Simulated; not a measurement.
System: cubic perovskite KNbO3 (cubic high-temperature phase). Method: LDA (plane waves, PAW).

The run printed, among other lines:

```
Crystal: 5 atoms, lattice volume = 64.268 Å³
Basis set: ecut = 520 eV, 1743 PW (Γ), exchange–correlation on 60×60×60 points (8 copies of the dense FFT grid, shifted against one another)
Bands: 25, of which v1, the nominal top of the filled ones, is band 20 counted from 1 (19 counted from 0)
Symmetry: 48 space group operations
Space group: Pm-3m (ITA 221), of the structure as read, at distance tolerance 4.0e-5 Å
k-points: 35 of 512
Functional: x = slater, c = lda
SCF iter   1: F=—  HF=-7610.297776 eV  |F-HF|=—  |Δ(HF+E_count)|=         —  Δρ=1.80e-2  dr2=1.89e-1
SCF iter   2: F=—  HF=-7610.262688 eV  |F-HF|=—  |Δ(HF+E_count)|=   3.51e-2  Δρ=7.55e-3  dr2=2.73e-2
  ...
SCF iter   7: F=—  HF=-7610.255845 eV  |F-HF|=—  |Δ(HF+E_count)|=   1.69e-6  Δρ=4.41e-6  dr2=1.55e-8
SCF iter   8: F=-7610.255845 eV  HF=-7610.255845 eV  |F-HF|=1.64e-11  |Δ(HF+E_count)|=   2.31e-9  Δρ=1.00e-6  dr2=3.59e-10
SCF 1 converged in 8 iterations: F = -7610.255845 eV  dr2 = 3.59e-10
SCF converged after 8 iterations
Free energy (F): -7610.255845 eV
Internal energy: -7610.255845 eV  (E = F + TS)
E sigma→0 (E₀):  -7610.255845 eV
Fermi energy:    8.735091 eV
--- Forces (eV/Å), atoms counted from 1 ---
  atom   1  K     -0.00000000    -0.00000000     0.00000000
  atom   2  Nb     0.00000000    -0.00000000    -0.00000000
  atom   3  O      0.00000000    -0.00000000     0.00000000
  atom   4  O      0.00000000     0.00000000    -0.00000000
  atom   5  O      0.00000000     0.00000000     0.00000000
--- Stress (GPa, compression-positive) ---
       -7.367550       0.000000       0.000000
        0.000000      -7.367550      -0.000000
       -0.000000      -0.000000      -7.367550
  P = ⅓ Tr σ = -7.3676 GPa (-73.676 kbar)
```

Write an input file that could have produced this run (the log leaves some choices open).

This is not unique; one that fits is 
Input:
```yaml
crystal:
  lattice:
    - [4.005582769, 0.0, 0.0]
    - [0.0, 4.005582769, 0.0]
    - [0.0, 0.0, 4.005582769]
  atoms:
    - { symbol: K, position: [0.0, 0.0, 0.0] }
    - { symbol: Nb, position: [0.5, 0.5, 0.5] }
    - { symbol: O, position: [0.5, 0.0, 0.5] }
    - { symbol: O, position: [0.0, 0.5, 0.5] }
    - { symbol: O, position: [0.5, 0.5, 0.0] }
basis:
  ecutwfc: 520
  ecutrho_ratio: 4
  xc_grid: 2
kpoints:
  mp_grid: { grid: [8, 8, 8] }
hamiltonian:
  xc: lda
  dispersion: none
  pseudopotentials: { kind: paw }
scf:
  occupations: { method: fermi_dirac, width: 0.01 }
  convergence: { dr2_threshold: 0.0000000005 }
output:
  forces: true
  stress: true
  eigenvalues: true
```

The cell is one volume of an energy–volume scan, off the minimum.

The PAW data were made under PBE.

Note: held by symmetry at 0 K, a high-temperature phase can be a saddle point.

The result took roughly 4 core-seconds.

The program is an electronic-structure code.
